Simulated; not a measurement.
Input (PBE0/STO-3G):

Input:
```yaml
crystal:
  periodic: [false, false, false]
  atoms:
    - {symbol: C, position_ang: [-0.30533261, -1.70728978, 0.02202826]}
    - {symbol: C, position_ang: [0.49586612, -0.60667486, -0.00020802]}
    - {symbol: C, position_ang: [-0.03560035, 0.72219420, -0.00712747]}
    - {symbol: H, position_ang: [0.36628103, -2.59455723, 0.02243663]}
    - {symbol: H, position_ang: [1.59772456, -0.59297275, -0.01500254]}
    - {symbol: N, position_ang: [-0.41337207, 1.81973609, -0.01365582]}
basis:
  gaussian:
    orbitals: STO-3G
hamiltonian:
  xc: {name: PBE0}
total_charge: -1
```

End of the output:

```
integrals: 0.01 GiB planned
304 factors; integrals over basis functions are off by at most 4.4e-5 eV
mean field: 0.07 GiB planned
mean field evaluation 1: about -4559.0361 eV, gradient 4.0e1 eV
mean field evaluation 2: about -4548.0519 eV, gradient 7.8e1 eV
mean field evaluation 4: about -4563.4768 eV, gradient 3.4e0 eV
mean field evaluation 8: about -4563.4458 eV, gradient 3.5e-2 eV
mean field -4563.44580145 eV, -167.7035399887 hartree, gradient 5.4e-5 eV, S^2 0.000000; 0 other end points of the search recorded, 0 dependent functions left out
reference -4563.44581132 eV, -167.7035403513 hartree; 14, 14 occupied and 8, 8 virtual orbitals, 304 factors
Total energy: -4563.44581132 eV, -167.7035403513 hartree
```
